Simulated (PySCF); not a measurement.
C₃H₅FS.
SMILES with atom numbers: `[CH3:1][C@@:2]1([F:3])[CH2:4][S:5]1` (hydrogens: H6, H7, H8 on C1; H9, H10 on C4)

Level of theory: core-valence-separated Tamm–Dancoff BHandHLYP/aug-pcX-1 (pcseg-1 on H, def2-SVPD on S) in PySCF, non-relativistic, gas phase, PBE0-D3(BJ)/def2-SVP geometry. Absolute energies from this functional tend to lie a few eV below measured edges; no shift was applied.

Give energies, oscillator strengths and core holes at the F K edge.

```
E (eV)       f  core hole on  main final orbital
685.72  0.0298            F3              spread
686.75  0.0042            F3       LUMO+1 (35 %)
686.98  0.0079            F3         LUMO (41 %)
687.68  0.0056            F3              spread
687.86  0.0020            F3       LUMO+1 (32 %)
688.16  0.0003            F3       LUMO+2 (48 %)
688.80  0.0021            F3       LUMO+6 (44 %)
```

The first line with a tenth or more of the strongest one's intensity is at 685.72 eV (f = 0.030), with the hole on F3 (alkyl fluorine). It is also the strongest listed.

What does the C 1s absorption edge look like?

| E (eV) | f | core hole on | main final orbital |
| --- | --- | --- | --- |
| 284.54 | 0.0544 | C4 | LUMO (40 %) |
| 285.81 | 0.0118 | C1 | LUMO+1 (67 %) |
| 285.96 | 0.0135 | C1 | LUMO (51 %) |
| 286.50 | 0.0297 | C1 | LUMO+4 (39 %) |
| 286.76 | 0.0623 | C2 | LUMO+3 (34 %) |
| 286.91 | 0.0186 | C4 | LUMO (38 %) |
| 287.00 | 0.0220 | C1 | spread |
| 287.26 | 0.0281 | C4 | LUMO+4 (42 %) |
| 287.26 | 0.0106 | C1 | spread |
| 287.63 | 0.0003 | C4 | LUMO+3 (38 %) |
| 287.68 | 0.0009 | C1 | LUMO+5 (39 %) |
| 287.92 | 0.0016 | C1 | LUMO+2 (41 %) |
| 288.19 | 0.0060 | C1 | LUMO+4 (39 %) |
| 288.44 | 0.0002 | C1 | LUMO+7 (31 %) |
| 288.51 | 0.0012 | C4 | LUMO+1 (56 %) |

The first line with a tenth or more of the strongest one's intensity is at 284.54 eV (f = 0.054), with the hole on C4 (sp3 carbon bound to sulfur). The strongest listed is at 286.76 eV (f = 0.062; C2).

Roots within 0.03 eV whose holes lie on the same, on equivalent or on shared atoms are summed into one line, and the highest roots are left out, as the search may have cut off their partners. Final orbitals are the ground state's empty Kohn–Sham orbitals.

What length of transition dipole belongs to the line at 685.72 eV?

From f = (2/3) ΔE |μ|² in atomic units, with ΔE = 25.200 Eh and f = 0.0298: |μ| = 0.042 au = 0.11 D.

The list ends where the root search ended, not at a threshold.

Run time: the PySCF run behind this (10 atoms in its input) took 15 s (wall time) on one thread (processor not recorded).
